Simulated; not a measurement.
System: C2H4, charge 0, singlet. C2H4 (ethene, SMILES C=C).
B3LYP-D3(BJ)/def2-TZVP minimum from the program:
```
C
C 1 1.3246
H 1 1.0833 2 121.73
H 2 1.0833 1 121.73 3 180.00
H 1 1.0833 3 116.54 2 -180.00
H 2 1.0833 4 116.54 1 180.00
```
Charge 0, spin multiplicity 1.

Quantity: enthalpy of formation at 298 K (by atomisation, with harmonic B3LYP-D3(BJ) thermal terms and the atoms' measured values of the G2/97 table; no spin-orbit terms), in kcal/mol. Open shells are spin-unrestricted; no spin-orbit coupling. CBS(X,Y): correlation extrapolated as X^-3, Hartree-Fock from the larger set (Q,5: extrapolated as (X+1)exp(-9√X)). A bracket is a step between two methods taken in the basis named. Functionals run without relativity, which enters their misses. '+ core + X2C': CCSD(T) terms for core correlation (cc-pwCVTZ) and scalar relativity (cc-pVTZ-DK). Where a partner has so few electrons that a lower coupled-cluster level is exact, that level stands in.

Measured: 12.6 kcal/mol, 52.6 kJ/mol (Active Thermochemical Tables 1.112 (ions: stationary electron), as tabulated in the package chemicals); atomic spin-orbit terms, which the calculations lack, would raise the computed values.

Problem. What does PBE/def2-TZVPD give here, and how do the other levels compare?

Solution. PBE gives 5.4 kcal/mol, 7.2 kcal/mol below it. Errors of the others: r2SCAN/def2-TZVPD 2.0; B3LYP/def2-TZVPD 1.3; PBE0/def2-TZVPD 0.6; wB97M-V/def2-TZVPD 0.9; CCSD(T)/CBS(cc-pVQZ,cc-pV5Z) + core + X2C 0.2; CCSD(T)/CBS(cc-pVQZ,cc-pV5Z) + [CCSDT(Q) - CCSD(T)]/cc-pVTZ + [CCSDTQ - CCSDT(Q)]/cc-pVDZ + core + X2C 0.2 kcal/mol. Nearer than PBE: r2SCAN/def2-TZVPD, B3LYP/def2-TZVPD, PBE0/def2-TZVPD, wB97M-V/def2-TZVPD, CCSD(T)/CBS(cc-pVQZ,cc-pV5Z) + core + X2C, CCSD(T)/CBS(cc-pVQZ,cc-pV5Z) + [CCSDT(Q) - CCSD(T)]/cc-pVTZ + [CCSDTQ - CCSDT(Q)]/cc-pVDZ + core + X2C.
